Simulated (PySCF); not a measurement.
**UCCSD(T)/pc-0 run of AlNH2F (SMILES [NH2][Al][F])**

What is the vertical ionisation energy of AlNH2F at UCCSD(T)/pc-0? Input form: a Python script.

The calculation is run with PySCF 2.14.0.

## Step 1: The molecule

AlNH2F: 5 atoms, total charge 0, spin state doublet. SMILES: `[NH2][Al][F]`. The coordinates come from a PBE0-D4/def2-TZVP relaxation. This is one conformer, not always the lowest.

Bond lengths: N1–Al2 1.765 Å, Al2–F3 1.658 Å, N1–H4 1.007 Å, N1–H5 1.009 Å. Angles: N1–Al2–F3 117.4°, Al2–N1–H4 124.8°, Al2–N1–H5 124.2°, H4–N1–H5 111.0°.

## Step 2: The energy at UCCSD(T)/pc-0

calc.py reads:

```python
from pyscf import gto, cc

mol = gto.M(
    atom='''
N     -0.384700     0.499000    -0.263800
Al     0.632000    -0.282800     0.949500
F      1.228700    -1.786800     0.590000
H     -0.804300     1.408300    -0.162700
H     -0.621700     0.088600    -1.154400
''',
    basis='pc-0',
    max_memory=1860,
    charge=0,
    verbose=3,
    spin=1,
)

calc0 = mol.UHF()
calc0.conv_tol = 1e-10
calc0.kernel()
if not calc0.converged:
    calc0 = calc0.newton().run(calc0.mo_coeff, calc0.mo_occ)

mycc = cc.CCSD(calc0, frozen=7)
mycc.kernel()
e_t = mycc.ccsd_t()
energy = mycc.e_tot + e_t
print(f'total energy: {energy:.8f} hartree')
```

The run is started by

```console
$ OMP_NUM_THREADS=1 python calc.py
```

Log:

```text
converged SCF energy = -396.446300561711  <S^2> = 0.75240568  2S+1 = 2.0024042
E(UCCSD) = -396.6682353357447  E_corr = -0.2219347740341344
UCCSD(T) correction = -0.0043805827121809
total energy: -396.67261592 hartree
```

Run time: 2.2 s. Hardware: 1 thread of Arm Neoverse V1, shared host; peak memory 0.14 GiB.

## Step 3: The singlet cation

mol.xyz reads:

```xyz
5
AlFH2N
N     -0.384700     0.499000    -0.263800
Al     0.632000    -0.282800     0.949500
F      1.228700    -1.786800     0.590000
H     -0.804300     1.408300    -0.162700
H     -0.621700     0.088600    -1.154400
```

job.py reads:

```python
from pyscf import gto, cc

mol = gto.M(
    atom='mol.xyz',
    charge=1,
    verbose=4,
    basis='pc-0',
    max_memory=1860,
)

hf = mol.RHF()
hf.conv_tol = 1e-10
hf.kernel()
if not hf.converged:
    hf = hf.newton().run(hf.mo_coeff, hf.mo_occ)

mycc = cc.CCSD(hf, frozen=7)
mycc.kernel()
e_t = mycc.ccsd_t()
e_final = mycc.e_tot + e_t
print('E(%s) = %.9f' % ('CCSD(T)', e_final))
```

The run is started by

```console
$ OMP_NUM_THREADS=1 python job.py
```

Log:

```text
PySCF version 2.14.0

[INPUT] num. atoms = 5
[INPUT] num. electrons = 30
[INPUT] charge = 1
[INPUT] spin (= nelec alpha-beta = 2S) = 0
[INPUT] symmetry False subgroup None
[INPUT] Mole.unit = angstrom
[INPUT] Symbol           X                Y                Z      unit          X                Y                Z       unit  Magmom
[INPUT]  1 N     -0.384700000000   0.499000000000  -0.263800000000 AA   -0.726977640120   0.942973336158  -0.498509751660 Bohr   0.0
[INPUT]  2 Al     0.632000000000  -0.282800000000   0.949500000000 AA    1.194306910725  -0.534414548027   1.794294955275 Bohr   0.0
[INPUT]  3 F      1.228700000000  -1.786800000000   0.590000000000 AA    2.321906489253  -3.376562639373   1.114938413493 Bohr   0.0
[INPUT]  4 H     -0.804300000000   1.408300000000  -0.162700000000 AA   -1.519906721988   2.661301301225  -0.307458440467 Bohr   0.0
[INPUT]  5 H     -0.621700000000   0.088600000000  -1.154400000000 AA   -1.174842731642   0.167429734636  -2.181499838198 Bohr   0.0

nuclear repulsion = 91.9863945733033
number of shells = 8
number of NR pGTOs = 60
number of NR cGTOs = 35
basis = pc-0
ecp = {}

******** <class 'pyscf.scf.hf.RHF'> ********
method = RHF
initial guess = minao
damping factor = 0
level_shift factor = 0
DIIS = <class 'pyscf.scf.diis.CDIIS'>
diis_start_cycle = 1
diis_space = 8
diis_damp = 0
SCF conv_tol = 1e-10
SCF conv_tol_grad = None
SCF max_cycles = 50
direct_scf = True
direct_scf_tol = 1e-13
Set gradient conv threshold to 1e-05
Initial guess from minao.
init E= -396.199988218247
  HOMO = -0.325356888890347  LUMO = -0.150796083994379  gap/eV = 4.75004
cycle= 1 E= -396.085546701483  delta_E= 0.114  |g|= 0.472  |ddm|= 2.74
  HOMO = -0.645999434873154  LUMO = -0.310484186062531  gap/eV = 9.12983
cycle= 2 E= -396.130100515429  delta_E= -0.0446  |g|= 0.278  |ddm|= 0.533
  HOMO = -0.644217336093845  LUMO = -0.298767120423854  gap/eV = 9.40018
cycle= 3 E= -396.141412109416  delta_E= -0.0113  |g|= 0.0291  |ddm|= 0.154
  HOMO = -0.639135590402624  LUMO = -0.289213466547878  gap/eV = 9.52187
cycle= 4 E= -396.141950499737  delta_E= -0.000538  |g|= 0.00777  |ddm|= 0.0522
  HOMO = -0.636227415725436  LUMO = -0.288582332108639  gap/eV = 9.45990
cycle= 5 E= -396.142004817616  delta_E= -5.43e-05  |g|= 0.00383  |ddm|= 0.0155
  HOMO = -0.636799911785339  LUMO = -0.288604279994054  gap/eV = 9.47489
cycle= 6 E= -396.142017482427  delta_E= -1.27e-05  |g|= 0.00165  |ddm|= 0.00833
  HOMO = -0.636151021595047  LUMO = -0.288555204434346  gap/eV = 9.45856
cycle= 7 E= -396.142020347675  delta_E= -2.87e-06  |g|= 0.000329  |ddm|= 0.00491
  HOMO = -0.636094059511919  LUMO = -0.288562371417065  gap/eV = 9.45682
cycle= 8 E= -396.142020453383  delta_E= -1.06e-07  |g|= 4.57e-05  |ddm|= 0.00102
  HOMO = -0.636082284365536  LUMO = -0.28856784991558  gap/eV = 9.45635
cycle= 9 E= -396.142020455374  delta_E= -1.99e-09  |g|= 1.03e-05  |ddm|= 0.000122
  HOMO = -0.636081579442219  LUMO = -0.288569189739185  gap/eV = 9.45629
cycle= 10 E= -396.142020455497  delta_E= -1.22e-10  |g|= 2.85e-06  |ddm|= 3.06e-05
  HOMO = -0.636080983262794  LUMO = -0.288569251361096  gap/eV = 9.45628
cycle= 11 E= -396.142020455507  delta_E= -1.02e-11  |g|= 6.89e-07  |ddm|= 9.67e-06
  HOMO = -0.636080940159751  LUMO = -0.288569282342969  gap/eV = 9.45627
Extra cycle  E= -396.142020455508  delta_E= -1.02e-12  |g|= 3.43e-07  |ddm|= 1.19e-06
converged SCF energy = -396.142020455508

******** <class 'pyscf.cc.ccsd.CCSD'> ********
CC2 = 0
CCSD nocc = 8, nmo = 28
frozen orbitals 7
max_cycle = 50
direct = 0
conv_tol = 1e-07
conv_tol_normt = 1e-05
diis_space = 6
diis_start_cycle = 0
diis_start_energy_diff = 1e+09
Init t2, MP2 energy = -396.366848119393  E_corr(MP2) -0.224827663885528
Init E_corr(CCSD) = -0.224827663885596
cycle = 1  E_corr(CCSD) = -0.221330650678405  dE = 0.00349701321  norm(t1,t2) = 0.0716462
cycle = 2  E_corr(CCSD) = -0.230941098001847  dE = -0.00961044732  norm(t1,t2) = 0.0271283
cycle = 3  E_corr(CCSD) = -0.230831625133566  dE = 0.000109472868  norm(t1,t2) = 0.0189558
cycle = 4  E_corr(CCSD) = -0.233152017487756  dE = -0.00232039235  norm(t1,t2) = 0.00829157
cycle = 5  E_corr(CCSD) = -0.233252469315726  dE = -0.000100451828  norm(t1,t2) = 0.0022064
cycle = 6  E_corr(CCSD) = -0.233106126562107  dE = 0.000146342754  norm(t1,t2) = 0.0011347
cycle = 7  E_corr(CCSD) = -0.233100421839817  dE = 5.70472229e-06  norm(t1,t2) = 0.000363634
cycle = 8  E_corr(CCSD) = -0.233108098674378  dE = -7.67683456e-06  norm(t1,t2) = 0.000174269
cycle = 9  E_corr(CCSD) = -0.233117878520855  dE = -9.77984648e-06  norm(t1,t2) = 8.0272e-05
cycle = 10  E_corr(CCSD) = -0.233117879817241  dE = -1.29638522e-09  norm(t1,t2) = 2.40994e-05
cycle = 11  E_corr(CCSD) = -0.233117783094155  dE = 9.67230856e-08  norm(t1,t2) = 1.02676e-05
cycle = 12  E_corr(CCSD) = -0.233117334904147  dE = 4.48190008e-07  norm(t1,t2) = 4.4011e-06
cycle = 13  E_corr(CCSD) = -0.233117143163489  dE = 1.91740657e-07  norm(t1,t2) = 1.8283e-06
cycle = 14  E_corr(CCSD) = -0.233117069097394  dE = 7.40660959e-08  norm(t1,t2) = 9.07241e-07
CCSD converged
E(CCSD) = -396.3751375246052  E_corr = -0.2331170690973936
CCSD(T) correction = -0.00630457364945925
E(CCSD(T)) = -396.381442098
```

It took 1.2 s on 1 thread of Arm Neoverse V1, shared host; peak memory 0.12 GiB.

## Step 4: Results

Level: UCCSD(T)/pc-0, 7 core orbitals frozen.

```
                                                                  quantity          value
                                              doublet AlNH2F: total energy  -396.67262 Eh
                      doublet AlNH2F: dipole moment (Hartree–Fock density)         2.87 D
doublet AlNH2F: HOMO energy (Hartree–Fock orbitals) (highest over α and β)       -8.67 eV
 doublet AlNH2F: LUMO energy (Hartree–Fock orbitals) (lowest over α and β)        1.57 eV
               doublet AlNH2F: correlation energy (7 core orbitals frozen)     -226.3 mEh
                                            doublet AlNH2F: (T) correction      -4.38 mEh
                         doublet AlNH2F: ⟨S²⟩ of the reference determinant          0.752
                                             doublet AlNH2F: T1 diagnostic          0.017
                                              singlet cation: total energy  -396.38144 Eh
                       singlet cation: HOMO energy (Hartree–Fock orbitals)      -17.31 eV
                       singlet cation: LUMO energy (Hartree–Fock orbitals)       -7.85 eV
                     singlet cation: HOMO–LUMO gap (Hartree–Fock orbitals)        9.46 eV
               singlet cation: correlation energy (7 core orbitals frozen)     -239.4 mEh
                                            singlet cation: (T) correction      -6.30 mEh
                                             singlet cation: T1 diagnostic          0.024
                        vertical ionisation energy (to the singlet cation)       7.923 eV
```

Removing an electron at fixed nuclei costs 7.92 eV (183 kcal/mol). Only the singlet of the ionised species was computed; a triplet could lie lower. Mulliken charges (doublet AlNH2F) of the mean-field density run from -1.07 on N1 to +1.01 on Al2. The triples (doublet AlNH2F) make up 1.9 % of the correlation energy. The T1 diagnostic (singlet cation) of 0.024 is above the customary mark for such species, so a single reference may not serve. Mulliken charges (singlet cation) of the mean-field density run from -1.01 on N1 to +1.70 on Al2; they depend strongly on the basis.
